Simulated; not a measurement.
## Nudged elastic band run: CH2BN

Input:

```yaml
crystal:
  periodic: [false, false, false]
  atoms:
    - { symbol: B, position_ang: [-0.744937, 1.227464, -0.317754] }
    - { symbol: C, position_ang: [-0.530201, -0.367676, -0.147649] }
    - { symbol: "N", position_ang: [0.461979, 0.380777, 0.124495] }
    - { symbol: H, position_ang: [-0.607975, -1.460854, -0.10249] }
    - { symbol: H, position_ang: [1.421144, 0.220289, 0.443397] }
basis:
  gaussian: { orbitals: def2-SVP }
hamiltonian:
  xc: pbe0
  dispersion: d4
neb:
  order_check: false
  images: 5
  f_tol: 0.03
  max_iterations: 60
  final_atoms:
    - { symbol: B, position_ang: [-0.5764667, -0.41702221, -0.15883263] }
    - { symbol: C, position_ang: [-0.46179094, 1.12794312, -0.2215195] }
    - { symbol: "N", position_ang: [0.54382385, 0.32355776, 0.15434163] }
    - { symbol: H, position_ang: [-1.01379862, -1.52311495, -0.22839986] }
    - { symbol: H, position_ang: [1.50824241, 0.48863628, 0.45440936] }
  initial_path:
    images:
      - { positions_ang: [[-0.744937, 1.227464, -0.317754], [-0.530201, -0.367676, -0.147649], [0.461979, 0.380777, 0.124495], [-0.607975, -1.460854, -0.10249], [1.421144, 0.220289, 0.443397]] }
      - { positions_ang: [[-0.75956675, 0.99322589, -0.30765401], [-0.34738421, -0.49385315, -0.08030997], [0.50658971, 0.38266802, 0.13870299], [-0.85916269, -1.24176248, -0.19754743], [1.45953393, 0.35972173, 0.44680742]] }
      - { positions_ang: [[-0.77419649, 0.75898777, -0.29755402], [-0.16456742, -0.62003031, -0.01297095], [0.55120042, 0.38455905, 0.15291098], [-1.11035038, -1.02267097, -0.29260486], [1.49792387, 0.49915445, 0.45021785]] }
      - { positions_ang: [[-0.78882624, 0.52474966, -0.28745403], [0.01824937, -0.74620746, 0.05436808], [0.59581114, 0.38645007, 0.16711896], [-1.36153807, -0.80357945, -0.38766229], [1.5363138, 0.63858718, 0.45362827]] }
      - { positions_ang: [[-0.71803972, 0.2108257, -0.24458023], [-0.14176407, -0.1214906, -0.03759445], [0.57848204, 0.36548597, 0.16285985], [-1.24562492, -1.04342462, -0.33457481], [1.52695667, 0.58860355, 0.45388864]] }
      - { positions_ang: [[-0.64725321, -0.10309826, -0.20170643], [-0.30177751, 0.50322626, -0.12955697], [0.56115294, 0.34452186, 0.15860074], [-1.12971177, -1.28326978, -0.28148734], [1.51759954, 0.53861991, 0.454149]] }
      - { positions_ang: [[-0.5764667, -0.41702221, -0.15883263], [-0.46179094, 1.12794312, -0.2215195], [0.54382385, 0.32355776, 0.15434163], [-1.01379862, -1.52311495, -0.22839986], [1.50824241, 0.48863628, 0.45440936]] }
```

Command:

```bash
$ dft run input.yaml --threads 1 --pin off --max-ram 2048MiB --backend cpu --events-out ev --progress --plain --runs-dir out
```

Output, in part (warnings, iteration lines, the closing report on the highest movable image, with atoms numbered from 0):

```
NEB end point (image 0): max|allowed force component| = 5.188e-3 eV/Å (the criterion of neb.relax_end_points is 1.000e-2)
NEB end point (image 6): max|allowed force component| = 5.663e-3 eV/Å (the criterion of neb.relax_end_points is 1.000e-2)
NEB iter   1: max|band force component| = 1.841e2 eV/Å  barrier→ = 67.7234 eV  barrier← = 69.0181 eV  Δτ_max = 0.2000 Å  (164 SCF iters)
NEB iter   2: max|band force component| = 1.216e2 eV/Å  barrier→ = 43.8464 eV  barrier← = 45.1410 eV  Δτ_max = 0.1972 Å  (165 SCF iters)
NEB iter   3: max|band force component| = 6.731e1 eV/Å  barrier→ = 18.3799 eV  barrier← = 19.6745 eV  Δτ_max = 0.1949 Å  (185 SCF iters)
NEB iter   4: max|band force component| = 3.764e1 eV/Å  barrier→ = 8.8369 eV  barrier← = 10.1315 eV  Δτ_max = 0.1958 Å  (199 SCF iters)
NEB iter   5: max|band force component| = 1.311e1 eV/Å  barrier→ = 3.3489 eV  barrier← = 4.6436 eV  Δτ_max = 0.1980 Å  (175 SCF iters)
NEB iter   6: max|band force component| = 5.580e0 eV/Å  barrier→ = 1.7188 eV  barrier← = 3.0134 eV  Δτ_max = 0.1948 Å  (167 SCF iters)
NEB iter   7: max|band force component| = 4.575e0 eV/Å  barrier→ = 1.9625 eV  barrier← = 3.2572 eV  Δτ_max = 0.0991 Å  (194 SCF iters)
NEB iter   8: max|band force component| = 2.840e0 eV/Å  barrier→ = 1.3523 eV  barrier← = 2.6469 eV  Δτ_max = 0.0998 Å  (174 SCF iters)
NEB iter   9: max|band force component| = 2.637e0 eV/Å  barrier→ = 1.1691 eV  barrier← = 2.4637 eV  Δτ_max = 0.1000 Å  (152 SCF iters)
NEB iter  10: max|band force component| = 2.192e0 eV/Å  barrier→ = 1.0162 eV  barrier← = 2.3109 eV  Δτ_max = 0.1001 Å  (149 SCF iters)
NEB iter  11: max|band force component| = 1.857e0 eV/Å  barrier→ = 0.8413 eV  barrier← = 2.1359 eV  Δτ_max = 0.0988 Å  (153 SCF iters)
NEB iter  12: max|band force component| = 1.531e0 eV/Å  barrier→ = 0.6834 eV  barrier← = 1.9781 eV  Δτ_max = 0.2000 Å  (148 SCF iters)
NEB iter  13: max|band force component| = 1.647e0 eV/Å  barrier→ = 0.6402 eV  barrier← = 1.9348 eV  Δτ_max = 0.2000 Å  (149 SCF iters)
NEB iter  14: max|band force component| = 1.671e0 eV/Å  barrier→ = 0.5626 eV  barrier← = 1.8573 eV  Δτ_max = 0.2000 Å  (159 SCF iters)
NEB iter  15: max|band force component| = 1.628e0 eV/Å  barrier→ = 0.5594 eV  barrier← = 1.8540 eV  Δτ_max = 0.0900 Å  (155 SCF iters)
NEB iter  16: max|band force component| = 1.207e0 eV/Å  barrier→ = 0.5184 eV  barrier← = 1.8130 eV  Δτ_max = 0.0341 Å  (147 SCF iters)
NEB iter  17: max|band force component| = 1.201e0 eV/Å  barrier→ = 0.5137 eV  barrier← = 1.8083 eV  Δτ_max = 0.0228 Å  (147 SCF iters)
NEB iter  18: max|band force component| = 1.404e0 eV/Å  barrier→ = 0.5117 eV  barrier← = 1.8063 eV  Δτ_max = 0.0172 Å  (136 SCF iters)
NEB iter  19: max|band force component| = 1.363e0 eV/Å  barrier→ = 0.5103 eV  barrier← = 1.8050 eV  Δτ_max = 0.0920 Å  (136 SCF iters)
NEB iter  20: max|band force component| = 8.190e-1 eV/Å  barrier→ = 0.5096 eV  barrier← = 1.8043 eV  Δτ_max = 0.0467 Å  (138 SCF iters)
NEB iter  21: max|band force component| = 8.753e-1 eV/Å  barrier→ = 0.5086 eV  barrier← = 1.8033 eV  Δτ_max = 0.0405 Å  (140 SCF iters)
NEB iter  22: max|band force component| = 1.071e0 eV/Å  barrier→ = 0.5367 eV  barrier← = 1.8313 eV  Δτ_max = 0.0290 Å  (145 SCF iters)
NEB iter  23: max|band force component| = 1.005e0 eV/Å  barrier→ = 0.6330 eV  barrier← = 1.9276 eV  Δτ_max = 0.0106 Å  (141 SCF iters)
NEB iter  24: max|band force component| = 8.274e-1 eV/Å  barrier→ = 0.6571 eV  barrier← = 1.9517 eV  Δτ_max = 0.0098 Å  (136 SCF iters)
NEB iter  25: max|band force component| = 7.891e-1 eV/Å  barrier→ = 0.6815 eV  barrier← = 1.9762 eV  Δτ_max = 0.0096 Å  (138 SCF iters)
NEB iter  26: max|band force component| = 7.704e-1 eV/Å  barrier→ = 0.7056 eV  barrier← = 2.0002 eV  Δτ_max = 0.0116 Å  (138 SCF iters)
NEB iter  27: max|band force component| = 7.675e-1 eV/Å  barrier→ = 0.7337 eV  barrier← = 2.0283 eV  Δτ_max = 0.0177 Å  (136 SCF iters)
NEB iter  28: max|band force component| = 7.355e-1 eV/Å  barrier→ = 0.7717 eV  barrier← = 2.0663 eV  Δτ_max = 0.2000 Å  (136 SCF iters)
NEB iter  29: max|band force component| = 1.687e0 eV/Å  barrier→ = 1.1204 eV  barrier← = 2.4150 eV  Δτ_max = 0.1008 Å  (158 SCF iters)
NEB iter  30: max|band force component| = 1.525e0 eV/Å  barrier→ = 1.0415 eV  barrier← = 2.3362 eV  Δτ_max = 0.0906 Å  (143 SCF iters)
NEB iter  31: max|band force component| = 8.649e-1 eV/Å  barrier→ = 0.9266 eV  barrier← = 2.2212 eV  Δτ_max = 0.0937 Å  (148 SCF iters)
NEB iter  32: max|band force component| = 7.921e-1 eV/Å  barrier→ = 0.8969 eV  barrier← = 2.1915 eV  Δτ_max = 0.1032 Å  (149 SCF iters)
NEB iter  33: max|band force component| = 9.230e-1 eV/Å  barrier→ = 0.9358 eV  barrier← = 2.2305 eV  Δτ_max = 0.0493 Å  (157 SCF iters)
NEB iter  34: max|band force component| = 8.221e-1 eV/Å  barrier→ = 0.9184 eV  barrier← = 2.2130 eV  CI = image 3  Δτ_max = 0.0761 Å  (149 SCF iters)
NEB iter  35: max|band force component| = 2.836e-1 eV/Å  barrier→ = 0.9294 eV  barrier← = 2.2240 eV  CI = image 3  Δτ_max = 0.0234 Å  (152 SCF iters)
NEB iter  36: max|band force component| = 1.072e-1 eV/Å  barrier→ = 0.9262 eV  barrier← = 2.2209 eV  CI = image 3  Δτ_max = 0.0459 Å  (148 SCF iters)
NEB iter  37: max|band force component| = 1.257e-1 eV/Å  barrier→ = 0.9257 eV  barrier← = 2.2204 eV  CI = image 3  Δτ_max = 0.0202 Å  (134 SCF iters)
NEB iter  38: max|band force component| = 8.303e-2 eV/Å  barrier→ = 0.9256 eV  barrier← = 2.2203 eV  CI = image 3  Δτ_max = 0.0104 Å  (123 SCF iters)
NEB iter  39: max|band force component| = 1.870e-2 eV/Å  barrier→ = 0.9256 eV  barrier← = 2.2202 eV  CI = image 3  Δτ_max = 0.0000 Å  (247 SCF iters)
Total energy: -3224.07509944 eV, -118.4825745477 hartree
Atom 0 at    -0.857042    -0.451157    -0.221784 Å, force     0.001172    -0.001971     0.002573 eV/Å
Atom 1 at     0.469833    -0.763355     0.203911 Å, force    -0.002210    -0.004988    -0.003158 eV/Å
Atom 2 at     0.648046     0.469789     0.582319 Å, force     0.000264     0.006076     0.000685 eV/Å
Atom 3 at    -1.821658    -0.091330    -0.816449 Å, force    -0.000217     0.000750    -0.000967 eV/Å
Atom 4 at     1.560831     0.836053     0.252002 Å, force     0.000992     0.000133     0.000867 eV/Å
Dipole moment:    -0.087151     0.177620    -0.168484 e Å
```

The forces met the threshold. The profile has 3 maxima (images 1, 3, 5) with wells between them (images 2, 4): this band takes more than one step, which may be the mechanism or a detour left from its start path. Neighbouring images differ by up to 1.7 eV, so the band resolves the path poorly. A vibrational analysis at the climbing image gives one clearly imaginary mode, 739i cm⁻¹: a first-order saddle point. The orbitals stay closed-shell, which can raise the energy where a bond breaks towards radicals; this wasn't checked here.

Final band (atoms are numbered from 1 in the order of the input):

| image | path coordinate (Å) | energy (kcal/mol) | C2–H4 (Å) | B1–H4 (Å) |
| --- | --- | --- | --- | --- |
| 0 | 0.00 | 0.0 | 1.10 | 2.70 |
| 1 | 1.15 | 13.0 | 1.12 | 1.95 |
| 2 | 2.29 | 5.3 | 2.09 | 1.19 |
| 3 | 3.44 | 21.3 | 2.60 | 1.19 |
| 4 | 4.54 | -16.8 | 2.56 | 1.18 |
| 5 | 5.64 | 1.8 | 2.48 | 1.18 |
| 6 | 6.75 | -29.9 | 2.71 | 1.19 |

Run time: 4.2 min on 1 thread of Intel(R) Xeon(R) Processor @ 2.70GHz, on a shared host, peak memory 0.11 GiB.
